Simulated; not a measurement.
Stretching the Si1–H2 bond in SiH (multiplicity 2 held). Energies count from the point at 1.530 Å.


Unrestricted levels (U-) break spin symmetry where that is lower. Active spaces are followed from rest. Full CI gives the lowest state of the spin. Levels need not reach the same state.

Correlated levels freeze the cores.

Run with Gaussian orbitals.

Energies in kJ/mol.

```tsv
R (Å)	U-PBE/cc-pV(T+d)Z	CASSCF(5,5)/cc-pV(T+d)Z	SC-NEVPT2 on CASSCF(5,5)/cc-pV(T+d)Z	FCI/cc-pV(T+d)Z
1.224	113	111	108	106
1.377	24	23	21	20
1.530	0	0	0	0
1.683	10	11	13	14
1.835	37	38	42	44
2.065	90	89	97	100
2.294	145	140	151	155
2.677	224	206	222	227
3.059	270	244	263	269
3.518	291	263	284	291
4.130	299	269	292	298
4.895	301	270	293	300
6.118	301	270	294	301
```

Doubts at one or more of the structures used: a spin-contaminated determinant (U-PBE/cc-pV(T+d)Z).
